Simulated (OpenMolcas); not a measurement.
**A workflow on SOF2 (thionyl fluoride)**

We compute the energy (HF/ANO-S-MB), then the energy (CASSCF(6,6)/ANO-S-VTZP), then a single-point energy (CASPT2(6,6)/ANO-S-VTZP) of SOF2 (thionyl fluoride). 

The results are computed with OpenMolcas 26.06.

### 1 The system as given

SOF2: 4 atoms, total charge 0, spin state singlet. As SMILES, `O=S(F)F`. Geometry: relaxed at PBE0-D4/def2-TZVP.

Bond lengths: O1–S2 1.419 Å, S2–F3 1.588 Å, S2–F4 1.588 Å. Angles: O1–S2–F3 106.5°, O1–S2–F4 106.4°, F3–S2–F4 93.0°.

### 2 A single-point energy at HF/ANO-S-MB (run 1)

The input, step1.input:

```
* F2OS Hartree-Fock
>>> EXPORT MOLCAS_PRINT=2

&GATEWAY
 Coord
 4
 angstrom
 O        0.932400       0.066600      -1.017800
 S       -0.151300      -0.426200      -0.245700
 F       -1.124400       0.804200       0.000400
 F        0.343300      -0.444600       1.263100
 Basis = ANO-S-MB
 Group = NoSym

&SEWARD

&SCF
 PrOrbitals = 0
```

Run with:

```bash
export MOLCAS_MEM=1860
pymolcas step1.input > step1.log
```

Standard output:

```text
--- Start Module: gateway ---
[...]
--- Stop Module: gateway /rc=_RC_ALL_IS_WELL_ ---
--- Start Module: seward ---
[...]
      Basis functions           24
--- Stop Module: seward /rc=_RC_ALL_IS_WELL_ ---
--- Start Module: scf ---
[...]
       Convergence after  12 Iterations
[...]
::    Total SCF energy                               -670.7031628091
[...]
      Total spin, S                                     0.0000000000
[...]
      Total electronic charge=   42.000000
      Total            charge=   -0.000000
[...]
      Dipole Moment (debye):
      Origin of the operator (angstrom)=   -0.0554   -0.0666   -0.0015
                   X= -1.5798E+00               Y= -1.9810E+00               Z= -1.2338E-01           Total=  2.5368E+00
      Quadrupole Moment (debye*angstrom):
[...]
--- Stop Module: scf /rc=_RC_ALL_IS_WELL_ ---
[...]
```

It took 1.9 s on 1 thread of Arm Neoverse V1, shared host; peak memory 0.37 GiB.

### 3 A single-point energy at CASSCF(6,6)/ANO-S-VTZP (RICD fitting) (run 2)

The input, step2.input:

```
&gateway
  coord
  4
  angstrom
  O        0.932400       0.066600      -1.017800
  S       -0.151300      -0.426200      -0.245700
  F       -1.124400       0.804200       0.000400
  F        0.343300      -0.444600       1.263100
  basis=ANO-S-MB
  group=NoSym

&seward

&rasscf
  fileorb=$CurrDir/step1.ScfOrb
  spin=1
  nactel=6 0 0
  inactive=18
  ras2=6
  orblisting=Nothing
>>> COPY $Project.RunFile RUNFIL1
>>> COPY $Project.RasOrb INPORB

&gateway
  coord
  4
  angstrom
  O        0.932400       0.066600      -1.017800
  S       -0.151300      -0.426200      -0.245700
  F       -1.124400       0.804200       0.000400
  F        0.343300      -0.444600       1.263100
  basis=ANO-S-VTZP
  group=NoSym
  ricd

&seward
>>> COPY $Project.RunFile RUNFIL2

&expbas

&rasscf
  fileorb=$Project.ExpOrb
  spin=1
  nactel=6 0 0
  inactive=18
  ras2=6
  orblisting=Nothing
  orbappear=Compact
```

Run with:

```bash
export MOLCAS_MEM=1860
pymolcas step2.input > step2.log
```

Standard output:

```text
--- Start Module: gateway ---
[...]
--- Stop Module: gateway /rc=_RC_ALL_IS_WELL_ ---
[...]
      Basis functions           24
[...]
      Number of active orbitals                  6
[...]
      Spin quantum number                      0.0
[...]
      Active orbitals                            6
[...]
      Number of CSFs                           175
[...]
      Number of root(s) required                 1
[...]
      Convergence after 19 iterations
[...]
      printout of CI-coefficients larger than  0.05 for root  1
      energy=    -670.787239
      conf/sym  111111     Coeff  Weight
             1  222000  -0.96331 0.92796
            11  220200   0.06766 0.00458
            13  220020   0.08554 0.00732
            18  2udud0  -0.15036 0.02261
            29  202200   0.10524 0.01108
            31  202020   0.05593 0.00313
[...]
      Natural orbitals and occupation numbers for root  1
      sym 1:   1.972455   1.935245   1.943722   0.067506   0.053062   0.028010
      ************************************************************************************************************************
      *                                                    Final results                                                     *
[...]
::    RASSCF root number  1 Total energy:   -670.78723917
[...]
      Basis functions           96
[...]
--- Start Module: expbas ---
[...]
--- Stop Module: expbas /rc=_RC_ALL_IS_WELL_ ---
--- Start Module: rasscf ---
[...]
      Convergence after 17 iterations
[...]
      Natural orbitals and occupation numbers for root  1
      sym 1:   1.975688   1.966616   1.972103   0.033271   0.027608   0.024714
      ************************************************************************************************************************
      *                                                    Final results                                                     *
[...]
::    RASSCF root number  1 Total energy:   -671.43224310
[...]
      Total electronic charge=   42.000000
      Total            charge=   -0.000000
[...]
      Dipole Moment (debye):
      Origin of the operator (angstrom)=   -0.0554   -0.0666   -0.0015
                   X= -9.1638E-01               Y= -1.4025E+00               Z= -3.2251E-01           Total=  1.7061E+00
      Quadrupole Moment (debye*angstrom):
[...]
--- Stop Module: rasscf /rc=_RC_ALL_IS_WELL_ ---
[...]
```

Wall time 11 s (1 thread of Arm Neoverse V1, shared host); peak memory 0.37 GiB.

### 4 The energy at CASPT2(6,6)/ANO-S-VTZP (RICD fitting, ipea shift 0.25 Eh, pt2 variant SS) (run 3)

The input, step3.inp:

```
&GATEWAY
 Coord
 4
 angstrom
 O        0.932400       0.066600      -1.017800
 S       -0.151300      -0.426200      -0.245700
 F       -1.124400       0.804200       0.000400
 F        0.343300      -0.444600       1.263100
 Basis=ANO-S-VTZP
 Group=NoSym
 RICD

&SEWARD

&RASSCF
 FileOrb=$CurrDir/step2.RasOrb
 Spin=1
 Nactel=6 0 0
 Inactive=18
 Ras2=6
 OrbListing=Nothing
 OrbAppear=Compact

&CASPT2
 Imaginary=0.2
```

Run with:

```bash
export MOLCAS_MEM=1860
pymolcas step3.inp > step3.log
```

Standard output:

```text
--- Start Module: gateway ---
[...]
--- Stop Module: gateway /rc=_RC_ALL_IS_WELL_ ---
[...]
      Basis functions           96
[...]
--- Start Module: rasscf ---
[...]
      Number of active orbitals                  6
[...]
      Spin quantum number                      0.0
[...]
      Active orbitals                            6
[...]
      Number of CSFs                           175
[...]
      Number of root(s) required                 1
[...]
      Convergence after  4 iterations
[...]
      printout of CI-coefficients larger than  0.05 for root  1
      energy=    -671.432243
      conf/sym  111111     Coeff  Weight
             1  222000  -0.97897 0.95839
            13  220020   0.07018 0.00492
            18  2udud0  -0.06662 0.00444
            27  u2d0ud  -0.05883 0.00346
            29  202200   0.08411 0.00708
            38  ud2u0d   0.06438 0.00415
[...]
      Natural orbitals and occupation numbers for root  1
      sym 1:   1.975689   1.966616   1.972103   0.033271   0.027607   0.024714
      ************************************************************************************************************************
      *                                                    Final results                                                     *
[...]
::    RASSCF root number  1 Total energy:   -671.43224310
[...]
      Total electronic charge=   42.000000
      Total            charge=   -0.000000
[...]
      Dipole Moment (debye):
      Origin of the operator (angstrom)=   -0.0554   -0.0666   -0.0015
                   X= -9.1642E-01               Y= -1.4025E+00               Z= -3.2242E-01           Total=  1.7061E+00
      Quadrupole Moment (debye*angstrom):
[...]
--- Stop Module: rasscf /rc=_RC_ALL_IS_WELL_ ---
[...]
--- Start Module: caspt2 ---
[...]
      E2 (Variational):          -0.7159505514
      Total energy:            -672.1481936523
[...]
      Reference weight:           0.85794
[...]
::    CASPT2 Root  1     Total energy:   -672.14819365
[...]
--- Stop Module: caspt2 /rc=_RC_ALL_IS_WELL_ ---
[...]
```

Run time: 7.5 s. Hardware: 1 thread of Arm Neoverse V1, shared host; peak memory 0.089 GiB.

### 5 What came out

```
                                                     quantity          value
                             run 1, HF/ANO-S-MB: total energy  -670.70316 Eh
                            run 1, HF/ANO-S-MB: dipole moment         2.54 D
                              run 1, HF/ANO-S-MB: HOMO energy      -13.66 eV
                              run 1, HF/ANO-S-MB: LUMO energy        2.31 eV
                            run 1, HF/ANO-S-MB: HOMO–LUMO gap       15.97 eV
                  run 2, CASSCF(6,6)/ANO-S-VTZP: total energy  -671.43224 Eh
run 2, CASSCF(6,6)/ANO-S-VTZP: dipole moment (CASSCF density)         1.71 D
                  run 3, CASPT2(6,6)/ANO-S-VTZP: total energy  -672.14819 Eh
run 3, CASPT2(6,6)/ANO-S-VTZP: dipole moment (CASSCF density)         1.71 D
```

What this shows: Mulliken charges (run 1, HF/ANO-S-MB) run from -0.68 on O1 to +1.50 on S2; they depend strongly on the basis. Mulliken charges (run 2, CASSCF(6,6)/ANO-S-VTZP) run from -0.74 on O1 to +1.66 on S2; they depend strongly on the basis.
